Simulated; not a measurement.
Geometry optimisation of C$_{3}$H$_{3}$F$_{3}$, SMILES `F[C@H]1[C@@H](F)[C@H]1F`.

```yaml
crystal:
  periodic: [false, false, false]
  atoms:
    - {symbol: F, position_ang: [-1.313177, -1.387001, -0.174769]}
    - {symbol: C, position_ang: [-0.553889, -0.342221, -0.594345]}
    - {symbol: C, position_ang: [0.836591, -0.222500, 0.003046]}
    - {symbol: F, position_ang: [1.191911, -1.167102, 0.911890]}
    - {symbol: C, position_ang: [-0.256431, 0.743834, 0.423477]}
    - {symbol: F, position_ang: [-0.771871, 0.573262, 1.668438]}
    - {symbol: H, position_ang: [-0.723394, -0.071524, -1.652970]}
    - {symbol: H, position_ang: [1.678902, 0.128751, -0.621227]}
    - {symbol: H, position_ang: [-0.214642, 1.802001, 0.105461]}
basis:
  gaussian: {orbitals: def2-TZVP}
hamiltonian: {xc: pbe0, dispersion: d4}
relax: {f_tol: 0.005, max_steps: 150}
```

```sh
$ dft run in.yaml --threads 4 --pin off --events-out ev --progress --plain --max-ram 10444MiB
```

Output, abridged:

```
Functional definition: PBE0
mean field -11301.72723433 eV, -415.3308152756 hartree, gradient 4.9e-5 eV, S^2 0.000000; 0 other end points of the search recorded, 0 dependent functions left out
relax step   1: F+E_penalty+E_count = -11301.84804150 eV  Δ(F+E_penalty+E_count) = +0.000e0 eV  max|allowed force component| = 6.624e-1 eV/Å  Δτ_max = 0.0000 Å  (27 SCF iters, accepted)
mean field -11301.76236254 eV, -415.3321062136 hartree, gradient 5.7e-6 eV, S^2 0.000000; 0 other end points of the search recorded, 0 dependent functions left out
relax step   2: F+E_penalty+E_count = -11301.88342892 eV  Δ(F+E_penalty+E_count) = -3.539e-2 eV  max|allowed force component| = 1.846e-1 eV/Å  Δτ_max = 0.0165 Å  (32 SCF iters, accepted)
mean field -11301.76648653 eV, -415.3322577676 hartree, gradient 5.7e-6 eV, S^2 0.000000; 0 other end points of the search recorded, 0 dependent functions left out
relax step   3: F+E_penalty+E_count = -11301.88771159 eV  Δ(F+E_penalty+E_count) = -4.283e-3 eV  max|allowed force component| = 1.752e-2 eV/Å  Δτ_max = 0.0082 Å  (33 SCF iters, accepted)
mean field -11301.76650145 eV, -415.3322583159 hartree, gradient 5.7e-6 eV, S^2 0.000000; 0 other end points of the search recorded, 0 dependent functions left out
relax step   4: F+E_penalty+E_count = -11301.88772507 eV  Δ(F+E_penalty+E_count) = -1.347e-5 eV  max|allowed force component| = 6.050e-3 eV/Å  Δτ_max = 0.0005 Å  (33 SCF iters, accepted)
mean field -11301.76651639 eV, -415.3322588649 hartree, gradient 5.7e-6 eV, S^2 0.000000; 0 other end points of the search recorded, 0 dependent functions left out
relax step   5: F+E_penalty+E_count = -11301.88773765 eV  Δ(F+E_penalty+E_count) = -1.259e-5 eV  max|allowed force component| = 7.481e-4 eV/Å  Δτ_max = 0.0018 Å  (33 SCF iters, accepted)
mean field -11301.76651639 eV, -415.3322588649 hartree, gradient 5.7e-6 eV, S^2 0.000000; 1 other end points of the search recorded, 0 dependent functions left out
Total energy: -11301.88775995 eV, -415.3367144836 hartree
Atom 0 at    -1.302863    -1.371839    -0.175051 Å, force    -0.000420    -0.000238     0.000314 eV/Å
Atom 1 at    -0.547520    -0.336392    -0.591544 Å, force     0.000143    -0.000335     0.000281 eV/Å
Atom 2 at     0.829008    -0.218268     0.001108 Å, force     0.000731     0.000748    -0.000623 eV/Å
Atom 3 at     1.188491    -1.157887     0.897809 Å, force    -0.000412    -0.000323    -0.000027 eV/Å
Atom 4 at    -0.253190     0.738681     0.417208 Å, force     0.000332     0.000153    -0.000247 eV/Å
Atom 5 at    -0.770015     0.574022     1.650879 Å, force    -0.000488    -0.000206     0.000266 eV/Å
Atom 6 at    -0.717170    -0.076129    -1.631074 Å, force     0.000222    -0.000019     0.000001 eV/Å
Atom 7 at     1.656945     0.127384    -0.608976 Å, force    -0.000493     0.000320     0.000104 eV/Å
Atom 8 at    -0.209687     1.777929     0.108642 Å, force     0.000385    -0.000100    -0.000070 eV/Å
Dipole moment:     0.201707     0.472941    -0.562939 e Å
```

It took 15 s on 4 threads of an Intel Xeon Platinum 8488C on a shared host, with 0.48 GiB of host memory at the peak.
